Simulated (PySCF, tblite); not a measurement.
# CH₈NO+, a complex of two parts: infrared bands, interaction energy, NMR shifts and core binding energies

What infrared bands, interaction energy, NMR shifts and core binding energies should one expect for `C[NH3+]` with `O`?

Computed with tblite 0.8.0 and PySCF 2.14.0; each step states its level. No surroundings beyond the atoms listed, unless a continuum is named. Atoms count from 0, parts from 1.

## 1. Starting point

11 atoms, charge 1, multiplicity 1; geometry: rigid parts in contact. Parts: 1 = atoms 0–7, `C[NH3+]`, charge 1; 2 = atoms 8–10, `O`, charge 0.

## 2. Docking the parts with GFN2-xTB

The job: settings as JSON, then the geometry in Å.

```
{"job": {"kind": "dock", "xc": "GFN2-xTB", "basis": "xTB"}, "charge": 1, "multiplicity": 1, "parts": [{"atoms": "0-7", "charge": 1, "multiplicity": 1}, {"atoms": "8-10", "charge": 0, "multiplicity": 1}]}
C     -0.736487    -0.029000    -0.024664
N      0.746194     0.029457     0.025043
H     -1.133067     0.895377    -0.438751
H     -1.138432    -0.166221     0.976678
H     -1.056340    -0.860280    -0.649046
H      1.056497     0.814664     0.613398
H      1.133531     0.158057    -0.919556
H      1.128105    -0.842055     0.416898
O     -1.971665    -2.253653    -1.765654
H     -2.738855    -2.779333    -1.530752
H     -2.285674    -1.373201    -1.980805
```

Method: GFN2-xTB search for minima from random contacts, gas phase.

The run is started by

```sh
OMP_NUM_THREADS=1 python cluster_run.py task.json out
```

The driver reads the jobs from task.json and runs them one after another.

Log:

```text
step      E/eV     max force
  0    -346.80459    0.549
  1    -346.81256    0.529
  2    -346.86207    1.120
  3    -346.88749    0.931
  4    -346.93332    0.482
  5    -346.95288    0.466
  6    -346.97560    0.599
  7    -346.90144    2.663
  8    -346.98982    0.316
  9    -346.99599    0.218
 10    -347.00157    0.562
 11    -347.00554    0.149
 12    -347.00741    0.157
 13    -347.01498    0.162
 14    -347.01781    0.156
 15    -347.02141    0.142
 16    -347.02479    0.153
 17    -347.02861    0.155
 18    -347.03211    0.184
 19    -347.03522    0.174
 20    -347.03740    0.130
 21    -347.03859    0.123
 22    -347.03959    0.103
 23    -347.04071    0.121
 24    -347.04161    0.076
 25    -347.04232    0.066
 26    -347.04300    0.097
 27    -347.04369    0.089
 28    -347.04428    0.085
 29    -347.04474    0.060
 30    -347.04512    0.058
 31    -347.04564    0.095
 32    -347.04636    0.130
 33    -347.04740    0.154
 34    -347.04876    0.138
 35    -347.05052    0.136
 36    -347.05256    0.163
 37    -347.05492    0.185
 38    -347.05754    0.181
 39    -347.06047    0.115
 40    -347.06269    0.125
 41    -347.06377    0.104
 42    -347.06500    0.098
 43    -347.06621    0.093
 44    -347.06723    0.062
 45    -347.06787    0.082
 46    -347.06832    0.078
 47    -347.06904    0.081
 48    -347.07036    0.146
 49    -347.07245    0.214
 50    -347.07504    0.223
 51    -347.07752    0.158
 52    -347.07967    0.151
 53    -347.08230    0.164
 54    -347.08782    0.214
 55    -347.09760    0.336
 56    -347.10977    0.452
 57    -347.11918    0.473
 58    -347.12415    0.568
 59    -347.15069    0.416
 60    -347.16521    0.312
 61    -347.17652    0.399
 62    -347.18220    0.339
 63    -347.19231    0.257
 64    -347.19848    0.157
 65    -347.20173    0.135
 66    -347.20408    0.091
 67    -347.20513    0.153
 68    -347.20599    0.121
 69    -347.20671    0.144
 70    -347.20784    0.119
 71    -347.20914    0.115
 72    -347.21183    0.136
 73    -347.21571    0.184
 74    -347.22082    0.264
 75    -347.22927    0.350
 76    -347.23757    0.496
 77    -347.25044    0.422
 78    -347.26387    0.298
 79    -347.24131    1.450
 80    -347.25391    0.597
 81    -347.24463    1.165
 82    -347.28016    0.128
 83    -347.28323    0.136
 84    -347.28522    0.176
 85    -347.28775    0.147
 86    -347.29305    0.145
 87    -347.29862    0.209
 88    -347.30438    0.213
 89    -347.31012    0.271
 90    -347.31623    0.309
 91    -347.32371    0.282
 92    -347.33287    0.296
 93    -347.33902    0.302
 94    -347.34643    0.221
 95    -347.35291    0.236
 96    -347.35827    0.276
 97    -347.36480    0.278
 98    -347.37344    0.368
 99    -347.38703    0.345
100    -347.39868    0.284
101    -347.40833    0.375
102    -347.40720    0.475
103    -347.41249    0.630
104    -347.42419    0.119
105    -347.42783    0.170
106    -347.43180    0.337
107    -347.43562    0.155
108    -347.43986    0.131
109    -347.44158    0.077
110    -347.44221    0.096
111    -347.44282    0.063
112    -347.44353    0.071
113    -347.44402    0.082
114    -347.44431    0.067
115    -347.44461    0.049
116    -347.44491    0.051
117    -347.44513    0.055
118    -347.44533    0.035
119    -347.44546    0.021
120    -347.44549    0.015
121    -347.44551    0.011

distinct minima (kcal/mol above the lowest): 0.00
binding energy -19.791 kcal/mol
```

Relaxation path:

```csv
step,energy from step 0 (eV),largest force (eV/Å)
0,0.0000,0.5488
5,-0.1483,0.4665
10,-0.1970,0.5621
15,-0.2168,0.1417
20,-0.2328,0.1297
25,-0.2377,0.0660
30,-0.2405,0.0583
35,-0.2459,0.1356
40,-0.2581,0.1249
45,-0.2633,0.0817
50,-0.2704,0.2232
55,-0.2930,0.3360
60,-0.3606,0.3124
65,-0.3971,0.1351
70,-0.4032,0.1185
75,-0.4247,0.3504
80,-0.4493,0.5973
85,-0.4832,0.1474
90,-0.5116,0.3087
95,-0.5483,0.2360
100,-0.5941,0.2841
105,-0.6232,0.1696
110,-0.6376,0.0962
115,-0.6400,0.0485
120,-0.6409,0.0156
121,-0.6409,0.0116
```

Close pairs (by a distance rule), those that changed most:

```csv
bond,before (Å),after (Å),change (Å)
N1–H7,1.029,1.064,+0.035
C0–N1,1.485,1.480,-0.005
N1–H5,1.029,1.025,-0.004
N1–H6,1.029,1.025,-0.004
O8–H9,0.959,0.961,+0.002
O8–H10,0.959,0.961,+0.002
C0–H4,1.088,1.087,-0.001
C0–H3,1.088,1.087,-0.000
```

Contacts between the parts in the structure taken on (a selection, picked against the atoms' radii; other short pairs can be missing):

```csv
atoms,distance (Å),kind (by distance and angle),angle (°)
H7···O8,1.61,hydrogen bond,180
```

## 3. Infrared spectrum: GFN2-xTB

The job: settings as JSON, then the geometry in Å.

```
{"job": {"kind": "ir", "xc": "GFN2-xTB", "basis": "xTB"}, "charge": 1, "multiplicity": 1, "parts": [{"atoms": "0-7", "charge": 1, "multiplicity": 1}, {"atoms": "8-10", "charge": 0, "multiplicity": 1}]}
C     -0.799407     0.554380     0.414310
N      0.087546    -0.180861    -0.514047
H     -0.296967     1.433553     0.811679
H     -1.082995    -0.092359     1.241069
H     -1.698575     0.869598    -0.108926
H      0.934388    -0.495762    -0.030259
H      0.365244     0.417394    -1.298486
H     -0.413897    -1.033734    -0.904373
O     -1.175030    -2.322756    -1.496721
H     -1.239174    -3.185008    -1.076652
H     -1.677329    -2.370632    -2.314804
```

Level: GFN2-xTB harmonic vibrations, gas phase.

Log:

```text
mode    cm-1     km/mol
  1     -47.4      1.28
  2     102.3     18.23
  3     163.4      1.63
  4     218.3    397.26
  5     311.1     83.02
  6     320.1     85.93
  7     455.3     12.52
  8     898.7     49.81
  9     921.3     54.80
 10    1043.5      3.59
 11    1185.3      5.24
 12    1201.7      9.41
 13    1372.4    189.75
 14    1419.8     33.35
 15    1443.5    129.37
 16    1445.0     91.42
 17    1454.2      9.07
 18    1454.5      6.90
 19    1500.7     86.01
 20    2703.7   1771.08
 21    3066.2      1.17
 22    3072.7      1.10
 23    3075.9      0.34
 24    3293.7     71.23
 25    3298.0     32.10
 26    3606.7     84.47
 27    3618.9     21.87
```

The strongest bands and the atoms that carry them:

```csv
cm⁻¹,km/mol,atoms
218,397.3,"H9 45 %, H10 41 %, O8 12 %"
1372,189.8,"H7 36 %, H5 15 %, H6 14 %, N1 11 %"
1444,129.4,"H7 62 %, H6 16 %, H5 13 %"
1445,91.4,"H6 34 %, H5 34 %"
1501,86.0,"H9 45 %, H10 45 %"
2704,1771.1,H7 93 %
```

Strongest bands of the parts alone (cm⁻¹, km/mol): part 1: 1366 (197), 3234 (108), 3234 (107); part 2: 1539 (133), 3643 (7), 3652 (17).

On forming the cluster at 298.15 K and 1 atm (harmonic, kcal/mol): zero-point energy +1.28, all enthalpy terms beyond the electronic energy +0.48, −TΔS +8.20. 1 imaginary mode is left out of these sums, so they are rough.

## 4. Interaction energy: PBE0-D3(BJ)/def2-TZVPD

Same as in step 3 but for these lines:

```diff
@@ -1,2 +1,2 @@
-{"job": {"kind": "ir", "xc": "GFN2-xTB", "basis": "xTB"}, "charge": 1, "multiplicity": 1, "parts": [{"atoms": "0-7", "charge": 1, "multiplicity": 1}, {"atoms": "8-10", "charge": 0, "multiplicity": 1}]}
+{"job": {"kind": "inter", "xc": "PBE0", "basis": "def2-TZVPD", "disp": "d3bj", "pairs": false}, "charge": 1, "multiplicity": 1, "parts": [{"atoms": "0-7", "charge": 1, "multiplicity": 1}, {"atoms": "8-10", "charge": 0, "multiplicity": 1}]}
 C     -0.799407     0.554380     0.414310
```

Level: PBE0-D3(BJ)/def2-TZVPD interaction energy, counterpoise and uncorrected, gas phase.

Log:

```text
part 1, own basis, geometry of the cluster
coarse grid: 5872 points
cycle   1  E = -96.1268705197  dE =  2.820e-01  |g| = 2.234e-01  |ddm| = 1.738e+00
cycle   2  E = -96.1330488173  dE = -6.178e-03  |g| = 2.059e-01  |ddm| = 4.049e-01
cycle   3  E = -96.1418298836  dE = -8.781e-03  |g| = 4.401e-02  |ddm| = 1.211e-01
cycle   4  E = -96.1421591342  dE = -3.293e-04  |g| = 7.135e-03  |ddm| = 2.384e-02
cycle   5  E = -96.1421690460  dE = -9.912e-06  |g| = 2.963e-03  |ddm| = 1.016e-02
final grid: 54432 points
cycle   6  E = -96.1332233771  dE = -3.809e-05  |g| = 3.626e-03  |ddm| = 6.496e-02
cycle   7  E = -96.1332230571  dE =  3.199e-07  |g| = 3.833e-03  |ddm| = 4.396e-03
cycle   8  E = -96.1332260496  dE = -2.993e-06  |g| = 3.712e-04  |ddm| = 2.385e-03
cycle   9  E = -96.1332260741  dE = -2.449e-08  |g| = 1.282e-04  |ddm| = 3.473e-04
cycle  10  E = -96.1332260774  dE = -3.246e-09  |g| = 3.319e-05  |ddm| = 7.804e-05
cycle  11  E = -96.1332260776  dE = -2.371e-10  |g| = 1.161e-06  |ddm| = 2.617e-05
converged SCF energy = -96.1332260776

part 2, own basis, geometry of the cluster
coarse grid: 2328 points
cycle   1  E = -76.3042831835  dE = -6.555e-03  |g| = 6.577e-01  |ddm| = 9.017e-01
cycle   2  E = -76.1882593688  dE =  1.160e-01  |g| = 1.036e+00  |ddm| = 7.254e-01
cycle   3  E = -76.3819040114  dE = -1.936e-01  |g| = 3.147e-02  |ddm| = 4.388e-01
cycle   4  E = -76.3820883858  dE = -1.844e-04  |g| = 5.843e-03  |ddm| = 1.614e-02
cycle   5  E = -76.3820934734  dE = -5.088e-06  |g| = 7.804e-04  |ddm| = 2.479e-03
final grid: 21952 points
cycle   6  E = -76.3807852049  dE = -1.479e-05  |g| = 3.096e-03  |ddm| = 8.467e-03
cycle   7  E = -76.3807836972  dE =  1.508e-06  |g| = 4.186e-03  |ddm| = 2.839e-03
cycle   8  E = -76.3807865729  dE = -2.876e-06  |g| = 2.644e-04  |ddm| = 1.750e-03
cycle   9  E = -76.3807865846  dE = -1.164e-08  |g| = 2.203e-05  |ddm| = 1.081e-04
cycle  10  E = -76.3807865846  dE = -9.105e-11  |g| = 3.025e-06  |ddm| = 1.259e-05
converged SCF energy = -76.3807865846

part 1, own basis, relaxed alone
coarse grid: 5872 points
cycle   1  E = -96.1283537979  dE =  2.890e-01  |g| = 2.192e-01  |ddm| = 1.744e+00
cycle   2  E = -96.1346532997  dE = -6.300e-03  |g| = 1.984e-01  |ddm| = 4.026e-01
cycle   3  E = -96.1428218469  dE = -8.169e-03  |g| = 4.435e-02  |ddm| = 1.185e-01
cycle   4  E = -96.1431566560  dE = -3.348e-04  |g| = 6.617e-03  |ddm| = 2.333e-02
cycle   5  E = -96.1431651117  dE = -8.456e-06  |g| = 2.794e-03  |ddm| = 9.970e-03
final grid: 54432 points
cycle   6  E = -96.1344104167  dE = -3.745e-05  |g| = 3.989e-03  |ddm| = 7.699e-02
cycle   7  E = -96.1344099881  dE =  4.286e-07  |g| = 4.253e-03  |ddm| = 4.676e-03
cycle   8  E = -96.1344136701  dE = -3.682e-06  |g| = 3.742e-04  |ddm| = 2.640e-03
cycle   9  E = -96.1344136950  dE = -2.481e-08  |g| = 1.328e-04  |ddm| = 3.549e-04
cycle  10  E = -96.1344136985  dE = -3.518e-09  |g| = 3.309e-05  |ddm| = 8.008e-05
cycle  11  E = -96.1344136987  dE = -2.352e-10  |g| = 1.062e-06  |ddm| = 2.850e-05
converged SCF energy = -96.1344136987

part 2, own basis, relaxed alone
coarse grid: 2328 points
cycle   1  E = -76.3044121997  dE = -4.125e-03  |g| = 6.578e-01  |ddm| = 9.020e-01
cycle   2  E = -76.1892824275  dE =  1.151e-01  |g| = 1.033e+00  |ddm| = 7.237e-01
cycle   3  E = -76.3819458916  dE = -1.927e-01  |g| = 3.141e-02  |ddm| = 4.374e-01
cycle   4  E = -76.3821294480  dE = -1.836e-04  |g| = 5.811e-03  |ddm| = 1.609e-02
cycle   5  E = -76.3821344749  dE = -5.027e-06  |g| = 7.751e-04  |ddm| = 2.467e-03
final grid: 21952 points
cycle   6  E = -76.3807707664  dE = -1.514e-05  |g| = 3.411e-03  |ddm| = 9.517e-03
cycle   7  E = -76.3807688751  dE =  1.891e-06  |g| = 4.684e-03  |ddm| = 3.287e-03
cycle   8  E = -76.3807724799  dE = -3.605e-06  |g| = 2.511e-04  |ddm| = 1.935e-03
cycle   9  E = -76.3807724905  dE = -1.052e-08  |g| = 2.449e-05  |ddm| = 1.097e-04
cycle  10  E = -76.3807724906  dE = -1.163e-10  |g| = 3.212e-06  |ddm| = 1.542e-05
converged SCF energy = -76.3807724906

cluster
final grid: 76384 points
cycle   1  E = -172.5440102539  dE = -2.305e-02  |g| = 6.134e-02  |ddm| = 8.668e-01
cycle   2  E = -172.5444239584  dE = -4.137e-04  |g| = 5.296e-02  |ddm| = 1.567e-01
cycle   3  E = -172.5448646490  dE = -4.407e-04  |g| = 1.704e-02  |ddm| = 3.654e-02
cycle   4  E = -172.5449107209  dE = -4.607e-05  |g| = 1.594e-03  |ddm| = 1.083e-02
cycle   5  E = -172.5449111845  dE = -4.636e-07  |g| = 8.936e-04  |ddm| = 2.994e-03
cycle   6  E = -172.5449113418  dE = -1.573e-07  |g| = 1.521e-04  |ddm| = 6.791e-04
cycle   7  E = -172.5449113462  dE = -4.362e-09  |g| = 3.136e-05  |ddm| = 1.500e-04
cycle   8  E = -172.5449113464  dE = -2.169e-10  |g| = 8.993e-06  |ddm| = 3.314e-05
converged SCF energy = -172.5449113464

part 1 in the basis of the cluster
final grid: 76384 points
cycle   1  E = -96.1332785245  dE = -5.468e-05  |g| = 3.619e-04  |ddm| = 4.049e-01
cycle   2  E = -96.1332785589  dE = -3.446e-08  |g| = 4.451e-05  |ddm| = 1.075e-02
cycle   3  E = -96.1332785591  dE = -1.903e-10  |g| = 3.386e-05  |ddm| = 3.885e-04
cycle   4  E = -96.1332785593  dE = -2.337e-10  |g| = 8.598e-06  |ddm| = 2.433e-05
converged SCF energy = -96.1332785593

part 2 in the basis of the cluster
final grid: 76384 points
cycle   1  E = -76.3809004616  dE = -1.138e-04  |g| = 1.036e-03  |ddm| = 3.759e-01
cycle   2  E = -76.3809008873  dE = -4.257e-07  |g| = 5.133e-04  |ddm| = 2.173e-02
cycle   3  E = -76.3809009010  dE = -1.369e-08  |g| = 4.472e-04  |ddm| = 1.442e-03
cycle   4  E = -76.3809009341  dE = -3.313e-08  |g| = 2.637e-05  |ddm| = 4.458e-04
cycle   5  E = -76.3809009342  dE = -1.158e-10  |g| = 8.434e-07  |ddm| = 2.869e-05
converged SCF energy = -76.3809009342

Interaction energy (kcal/mol)
  counterpoise      -20.000
  uncorrected       -20.106
  dispersion part    -0.715
  deformation         0.737
  binding           -19.263

Decomposition of the uncorrected value (kcal/mol)
  electrostatic     -24.138
  Pauli              19.775
  orbital           -15.027
  dispersion         -0.715

Charge of each part in the cluster: 0.933 0.067
```

Run time: 24 s. Hardware: 1 thread of Arm Neoverse N1, shared host; peak memory 0.53 GiB.

Contacts at this geometry (a selection, picked against the atoms' radii; other short pairs can be missing):

```csv
atoms,distance (Å),kind (by distance and angle),angle (°)
H7···O8,1.61,hydrogen bond,180
```

The decomposition goes in steps from the parts' own densities: electrostatics between them unchanged, then the rise on making their orbitals orthogonal (called Pauli here; it holds the exchange-correlation between the parts too, so it can be small or negative at long range), then orbital relaxation, then the dispersion term. Charges of the parts share the cluster's density out in proportion to the parts' own densities.

The SCF energies in the log hold no dispersion term; the tabulated energies do.

The parts:

```csv
part,SMILES,deformation (kcal/mol),HOMO alone (eV),charge in the cluster (e)
1,C[NH3+],0.75,-17.25,0.933
2,O,-0.01,-9.06,0.067
```

(Continued in part 2 of 3.)
